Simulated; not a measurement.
in.yaml

```yaml
crystal:
  periodic: [false, false, false]
  atoms:
    - {symbol: Ga, position_ang: [0.000000, 0.000000, 0.000000]}
    - {symbol: Na, position_ang: [0.000000, 0.000000, 2.254000]}
basis:
  gaussian: {orbitals: def2-mTZVP}
total_charge: -1
magnetization: {spin_polarized: false, initial_magnetization: 3}
correlation: {active_space: {window: {electrons: 15, orbitals: 9}, states: [{multiplicity: 4, weights: [0.5, 1]}], root: 1}}
accuracy: high
```

```sh
$ dft run in.yaml --threads 1 --pin off --events-out ev --progress --plain --max-ram 2393MiB
```

Log:

```
813 factors; integrals over basis functions are off by at most 4.5e-9 eV
mean field evaluation 1: about -56736.1495 eV, gradient 1.1e1 eV
mean field evaluation 2: about -56736.1666 eV, gradient 1.1e1 eV
mean field evaluation 4: about -56737.0106 eV, gradient 1.4e0 eV
mean field evaluation 8: about -56737.0455 eV, gradient 2.2e-1 eV
mean field evaluation 16: about -56737.0510 eV, gradient 5.8e-6 eV
mean field evaluation 32: about -56736.6671 eV, gradient 1.6e-5 eV
mean field evaluation 64: about -56736.6672 eV, gradient 3.1e-3 eV
mean field evaluation 96: about -56737.0456 eV, gradient 2.2e-1 eV
mean field -56737.05100146 eV, -2085.0481665492 hartree, gradient 4.0e-8 eV, S^2 3.750000; 10 other end points of the search recorded, 0 dependent functions left out
reference -56737.05100146 eV, -2085.0481665492 hartree; 23, 20 occupied and 27, 30 virtual orbitals, 813 factors
state -56736.57433101 eV, -2085.0306492334 hartree
state -56732.77758978 eV, -2084.8911215668 hartree
Total energy: -56732.77758978 eV, -2084.8911215668 hartree
```

Natural occupations, averaged over the states: 2.0000 2.0000 2.0000 2.0000 2.0000 1.6666 1.3334 1.0000 1.0000.

Before any correction even the lowest state lies above the reference determinant, by 0.48 eV, so the averaged orbitals or the space serve it badly.

Ran on 1 thread of Arm Neoverse V1, shared host: 15 s wall, 0.13 GiB peak host memory.
